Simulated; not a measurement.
The cluster C4⁻. Total charge -1; doublet. Geometry PBE-D4/def2-TZVPD, basis def2-TZVPD.

```xyz
4

C    -0.644    0.180    0.030
C     1.880   -0.527   -0.086
C    -1.880    0.527    0.086
C     0.644   -0.180   -0.029
```

```json
{"run": "A", "HOMO (eV)": "-1.68", "LUMO (eV)": "0.58"}
{"run": "B", "HOMO (eV)": "-3.68", "LUMO (eV)": "2.55"}
{"run": "C", "HOMO (eV)": "-2.92", "LUMO (eV)": "1.67"}
{"run": "D", "HOMO (eV)": "-0.71", "LUMO (eV)": "-0.46"}
{"run": "E", "HOMO (eV)": "-0.90", "LUMO (eV)": "-0.14"}
{"run": "F", "HOMO (eV)": "-0.80", "LUMO (eV)": "-0.03"}
```

The structure comes from a short search, and lower isomers may exist.

HOMO and LUMO are taken over both spins.

The runs used B97M-V, CAM-B3LYP, PBE, PBE0, r2SCAN, ωB97M-V. Estimate which is which.

A PBE0 (25 % exact exchange); B ωB97M-V (range-separated); C CAM-B3LYP (range-separated); D PBE (0 % exact exchange); E r2SCAN (0 % exact exchange); F B97M-V (0 % exact exchange). Exact exchange lowers occupied and raises empty levels; among semilocal functionals meta-GGAs tend to open the gap a little, and such runs are hard to tell apart. The gap grows from 0.25 eV (PBE) to 6.23 eV (ωB97M-V).

Time and hardware: 6 timed runs behind this (inputs of 4 atoms) took 4 to 22 s of wall time each (median 13 s), on 4 threads of Arm Neoverse V1. Among them: PBE-D4/def2-TZVPD single point, 4 s; wB97M-V/def2-TZVPD single point, 22 s. The times give a sense of scale, and aren't a controlled comparison. The hosts were shared, and the program was a development build.
